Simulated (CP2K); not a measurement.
# BH2Cl (SMILES BCl) at PBE0/TZV2P-MOLOPT-PBE0-GTH (core potential)

What is the vertical ionisation energy of BH2Cl at PBE0/TZV2P-MOLOPT-PBE0-GTH (core potential)? 

The results are computed with CP2K 2026.2.

3 further runs of the same task are left out: 1 that didn't finish, 2 set aside as unsound or not needed. Runs told in other sessions of the task aren't counted.

## 1. The system as given

BH2Cl has 4 atoms, charge 0, and is taken as a singlet. SMILES: `BCl`. The shape is that of a PBE0-D4/def2-TZVP optimisation.

Bond lengths: B1–Cl2 1.733 Å, B1–H3 1.190 Å, B1–H4 1.190 Å. Angles: Cl2–B1–H3 118.1°, Cl2–B1–H4 118.1°, H3–B1–H4 123.7°.

## 2. The energy at PBE0/TZV2P-MOLOPT-PBE0-GTH (core potential)

Contents of molecule.xyz:

```xyz
4

B     -0.116700     0.021700    -0.075300
Cl     1.365000    -0.395300     0.721200
H     -1.106200    -0.559500     0.240400
H     -0.086600     0.872800    -0.906600
```

Contents of calc.inp:

```
&GLOBAL
  PROJECT calc
  RUN_TYPE ENERGY
  PRINT_LEVEL MEDIUM
&END GLOBAL

&FORCE_EVAL
  METHOD Quickstep
  &DFT
    BASIS_SET_FILE_NAME BASIS_MOLOPT_UZH
    BASIS_SET_FILE_NAME BASIS_ADMM_UZH
    POTENTIAL_FILE_NAME POTENTIAL_UZH
    CHARGE 0
    MULTIPLICITY 1
    &QS
      METHOD GPW
      EPS_DEFAULT 1.0E-10
    &END QS
    &MGRID
      CUTOFF 400
      REL_CUTOFF 50
      NGRIDS 4
    &END MGRID
    &POISSON
      PERIODIC NONE
      POISSON_SOLVER MULTIPOLE
    &END POISSON
    &SCF
      SCF_GUESS ATOMIC
      EPS_SCF 1.0E-06
      MAX_SCF 50
      &OT ON
        MINIMIZER DIIS
        PRECONDITIONER FULL_ALL
      &END OT
      &OUTER_SCF
        EPS_SCF 1.0E-06
        MAX_SCF 8
      &END OUTER_SCF
    &END SCF
    &XC
      &XC_FUNCTIONAL
        &PBE
          SCALE_X 0.75
          SCALE_C 1.0
        &END PBE
      &END XC_FUNCTIONAL
      &HF
        FRACTION 0.25
        &SCREENING
          EPS_SCHWARZ 1.0E-09
          SCREEN_ON_INITIAL_P F
        &END SCREENING
        &INTERACTION_POTENTIAL
          POTENTIAL_TYPE COULOMB
        &END INTERACTION_POTENTIAL
        &MEMORY
          MAX_MEMORY 1050
        &END MEMORY
      &END HF
    &END XC
    &AUXILIARY_DENSITY_MATRIX_METHOD
      ADMM_TYPE ADMMS
      EXCH_CORRECTION_FUNC PBEX
    &END AUXILIARY_DENSITY_MATRIX_METHOD
    &PRINT
      &MOMENTS
        PERIODIC F
        REFERENCE COM
        MAX_MOMENT 1
      &END MOMENTS
      &MO_CUBES
        NLUMO 3
        NHOMO -1
        WRITE_CUBE F
      &END MO_CUBES
      &HIRSHFELD OFF
      &END HIRSHFELD
    &END PRINT
  &END DFT
  &SUBSYS
    &CELL
      ABC [angstrom] 9.5 8.4 8.6
      PERIODIC NONE
    &END CELL
    &TOPOLOGY
      COORD_FILE_NAME molecule.xyz
      COORD_FILE_FORMAT XYZ
      &CENTER_COORDINATES
      &END CENTER_COORDINATES
    &END TOPOLOGY
    &KIND B
      BASIS_SET ORB TZV2P-MOLOPT-PBE0-GTH-q3
      BASIS_SET AUX_FIT admm-tzp-q3
      POTENTIAL GTH-PBE0-q3
    &END KIND
    &KIND Cl
      BASIS_SET ORB TZV2P-MOLOPT-PBE0-GTH-q7
      BASIS_SET AUX_FIT admm-tzp-q7
      POTENTIAL GTH-PBE0-q7
    &END KIND
    &KIND H
      BASIS_SET ORB TZV2P-MOLOPT-PBE0-GTH-q1
      BASIS_SET AUX_FIT admm-tzp-q1
      POTENTIAL GTH-PBE0-q1
    &END KIND
  &END SUBSYS
&END FORCE_EVAL
```

Launch:

```bash
$ OMP_NUM_THREADS=1 cp2k.psmp -i calc.inp > calc.out 2>&1
```

Output:

```text
CP2K| version string:                                       CP2K version 2026.2
[...]
 GLOBAL| Method name                                                        CP2K
[...]
 GLOBAL| Run type                                                         ENERGY
[...]
 DFT| Spin restricted Kohn-Sham (RKS) calculation                            RKS
 DFT| Multiplicity                                                             1
[...]
 DFT| Charge                                                                   0
[...]
 FUNCTIONAL| PBE:
 QS| Method:                                                                 GPW
[...]
 QS| Density cutoff [a.u.]:                                                200.0
[...]
 QS| Relative density cutoff [a.u.]:                                        25.0
[...]
                             - Atoms:                                          4
[...]
                             - Spherical basis functions:                     86
[...]
 Number of electrons:                                                         12
[...]
     1 OT DIIS     0.15E+00    1.8     0.12371624       -17.9738305588 -1.80E+01
[...]
    22 OT DIIS     0.15E+00    1.3     0.00000065       -19.0168843553 -4.90E-11
  *** SCF run converged in    22 steps ***
[...]
  Overlap energy of the core charge distribution:               0.00000149177035
  Self energy of the core charge distribution:                -42.61379607031436
  Core Hamiltonian energy:                                     10.67112239969666
  Hartree energy:                                              17.59102975901356
  Exchange-correlation energy:                                 -3.59246706509326
  Hartree-Fock Exchange energy:                                -1.07277487041714
  Total energy:                                               -19.01688435534420
[...]
                     Mulliken Population Analysis
 #  Atom  Element  Kind  Atomic population                           Net charge
       1     B        1          2.763481                              0.236519
       2     Cl       2          7.200610                             -0.200610
       3     H        3          1.018107                             -0.018107
       4     H        3          1.017803                             -0.017803
 # Total charge                             12.000000                  0.000000
[...]
  Dipole moment [Debye]
    X= -0.4914572E+00 Y=  0.1428449E+00 Z= -0.2698654E+00  Total=      0.5785863
[...]
 WARNING : did not converge in ot_eigensolver
 number of iterations          299  exceeded maximum
 current gradient / target gradient   1.9238797480780852E-003  /    1.0000000000000001E-005
[...]
 HOMO - LUMO gap [eV] :    6.849922
 ENERGY| Total FORCE_EVAL ( QS ) energy [hartree]            -19.016884355344200
[...]
```

Wall time 32 s (1 thread of Intel Xeon 6975P-C (Granite Rapids), shared host); peak memory 0.77 GiB.

## 3. The doublet cation

Contents of run.inp:

```
&GLOBAL
    PROJECT_NAME run
    RUN_TYPE ENERGY
    PRINT_LEVEL MEDIUM
&END

&FORCE_EVAL
    METHOD QS
    &DFT
        BASIS_SET_FILE_NAME BASIS_MOLOPT_UZH
        BASIS_SET_FILE_NAME BASIS_ADMM_UZH
        POTENTIAL_FILE_NAME POTENTIAL_UZH
        CHARGE 1
        MULTIPLICITY 2
        UNRESTRICTED_KOHN_SHAM T
        &QS
            METHOD GPW
            EPS_DEFAULT 1.0E-10
        &END
        &MGRID
            CUTOFF 400
            REL_CUTOFF 50
            NGRIDS 4
        &END
        &POISSON
            PERIODIC NONE
            POISSON_SOLVER MULTIPOLE
        &END
        ! self-consistent field
        &SCF
            SCF_GUESS ATOMIC
            EPS_SCF 1.0E-06
            MAX_SCF 40
            &OT ON
                MINIMIZER DIIS
                PRECONDITIONER FULL_ALL
            &END
            &OUTER_SCF
                EPS_SCF 1.0E-06
                MAX_SCF 8
            &END
        &END
        &XC
            &XC_FUNCTIONAL
                &PBE
                    SCALE_X 0.75
                    SCALE_C 1.0
                &END
            &END
            &HF
                FRACTION 0.25
                &SCREENING
                    EPS_SCHWARZ 1.0E-09
                    SCREEN_ON_INITIAL_P F
                &END
                &INTERACTION_POTENTIAL
                    POTENTIAL_TYPE COULOMB
                &END
                &MEMORY
                    MAX_MEMORY 1050
                &END
            &END
        &END
        &AUXILIARY_DENSITY_MATRIX_METHOD
            ADMM_TYPE ADMMS
            EXCH_CORRECTION_FUNC PBEX
        &END
        ! extra output
        &PRINT
            &MOMENTS
                PERIODIC F
                REFERENCE COM
                MAX_MOMENT 1
            &END
            &MO_CUBES
                NLUMO 3
                NHOMO -1
                WRITE_CUBE F
            &END
            &HIRSHFELD OFF
            &END
        &END
    &END
    ! atoms, cell and kinds
    &SUBSYS
        ! box in angstrom
        &CELL
            ABC [angstrom] 9.5 8.4 8.6
            PERIODIC NONE
        &END
        &COORD
            UNIT bohr
            B     -0.2205310     0.0410071    -0.1422964
            Cl     2.5794762    -0.7470087     1.3628705
            H     -2.0904150    -1.0573018     0.4542902
            H     -0.1636503     1.6493530    -1.7132257
        &END
        &TOPOLOGY
            &CENTER_COORDINATES
            &END
        &END
        &KIND B
            BASIS_SET ORB TZV2P-MOLOPT-PBE0-GTH-q3
            BASIS_SET AUX_FIT admm-tzp-q3
            POTENTIAL GTH-PBE0-q3
        &END
        &KIND Cl
            BASIS_SET ORB TZV2P-MOLOPT-PBE0-GTH-q7
            BASIS_SET AUX_FIT admm-tzp-q7
            POTENTIAL GTH-PBE0-q7
        &END
        &KIND H
            BASIS_SET ORB TZV2P-MOLOPT-PBE0-GTH-q1
            BASIS_SET AUX_FIT admm-tzp-q1
            POTENTIAL GTH-PBE0-q1
        &END
    &END
&END
```

Launch:

```bash
$ OMP_NUM_THREADS=1 cp2k.psmp -i run.inp > run.out 2>&1
```

Output, cut to the lines that bear on the results:

```text
CP2K| version string:                                       CP2K version 2026.2
[...]
 GLOBAL| Method name                                                        CP2K
[...]
 GLOBAL| Run type                                                         ENERGY
[...]
 DFT| Spin unrestricted (spin-polarized) Kohn-Sham calculation               UKS
 DFT| Multiplicity                                                             2
[...]
 DFT| Charge                                                                   1
[...]
 FUNCTIONAL| PBE:
 QS| Method:                                                                 GPW
[...]
 QS| Density cutoff [a.u.]:                                                200.0
[...]
 QS| Relative density cutoff [a.u.]:                                        25.0
[...]
                             - Atoms:                                          4
[...]
                             - Spherical basis functions:                     86
[...]
 Number of electrons:                                                          6
[...]
     1 OT DIIS     0.15E+00    4.0     0.06158518       -17.7460872243 -1.77E+01
[...]
    24 OT DIIS     0.15E+00    3.5     0.00000060       -18.6023501964 -4.51E-10
  *** SCF run converged in    24 steps ***
[...]
  Overlap energy of the core charge distribution:               0.00000149177026
  Self energy of the core charge distribution:                -42.61379607031436
  Core Hamiltonian energy:                                     10.30267104922384
  Hartree energy:                                              18.02494542485449
  Exchange-correlation energy:                                 -3.32851505477353
  Hartree-Fock Exchange energy:                                -0.98765703716692
  Total energy:                                               -18.60235019640621
[...]
                     Mulliken Population Analysis
 #  Atom  Element  Kind  Atomic population (alpha,beta) Net charge  Spin moment
       1     B        1         1.352334     1.277987     0.369679     0.074346
       2     Cl       2         3.637801     2.982371     0.379828     0.655430
       3     H        3         0.505091     0.369902     0.125008     0.135189
[...]
  Dipole moment [Debye]
    X= -0.2260970E+01 Y=  0.6443946E+00 Z= -0.1223873E+01  Total=      2.6504890
[...]
 HOMO - LUMO gap [eV] :    4.261655
 ENERGY| Total FORCE_EVAL ( QS ) energy [hartree]            -18.602350196406206
[...]
```

It took 89 s on 1 thread of Intel Xeon 6975P-C (Granite Rapids), shared host; peak memory 1 GiB.

## 4. Results

At PBE0/TZV2P-MOLOPT-PBE0-GTH (core potential):

| quantity | value |
| --- | --- |
| singlet BH2Cl: total energy | -19.01688 Eh |
| singlet BH2Cl: dipole moment | 0.58 D |
| singlet BH2Cl: HOMO energy | -8.62 eV |
| singlet BH2Cl: LUMO energy | -1.77 eV |
| singlet BH2Cl: HOMO–LUMO gap | 6.85 eV |
| doublet cation: total energy | -18.60235 Eh |
| doublet cation: HOMO energy (highest over α and β) | -17.59 eV |
| doublet cation: LUMO energy (lowest over α and β) | -13.94 eV |
| doublet cation: ⟨S²⟩ | 0.756 |
| vertical ionisation energy (to the doublet cation) | 11.280 eV |

The vertical ionisation energy comes to 11.28 eV (260 kcal/mol). The negative HOMO energy of the first species, 8.62 eV, lies 2.66 eV below that difference.
